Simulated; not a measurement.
Voigt–Reuss–Hill shear modulus of tetradymite Sb2Te3 at several levels of theory

No measured value is used here.

**Question.** Put these levels in order of the Voigt–Reuss–Hill shear modulus that they give for tetradymite Sb2Te3, smallest first: PBE-D3(BJ), PBEsol, r²SCAN.

**Answer.** r²SCAN (15.1 GPa), PBEsol (24.6 GPa), PBE-D3(BJ) (26.0 GPa)

Unless a cell is named, each level is at its own relaxed cell (PBEsol 31.47, PBE-D3(BJ) 31.48, r²SCAN 34.09 Å³/atom).

r²SCAN, PBEsol: the cell comes from a level without a dispersion term, which matters for the spacing of layers, chains or molecules. PBE-D3(BJ): the dispersion coefficients are held fixed in the derivatives. Each level is taken at its own relaxed cell. Cutoffs differ between the levels. The program's density-functional and Hartree–Fock values are scalar-relativistic unless marked +SOC, with PAW data made under PBE.
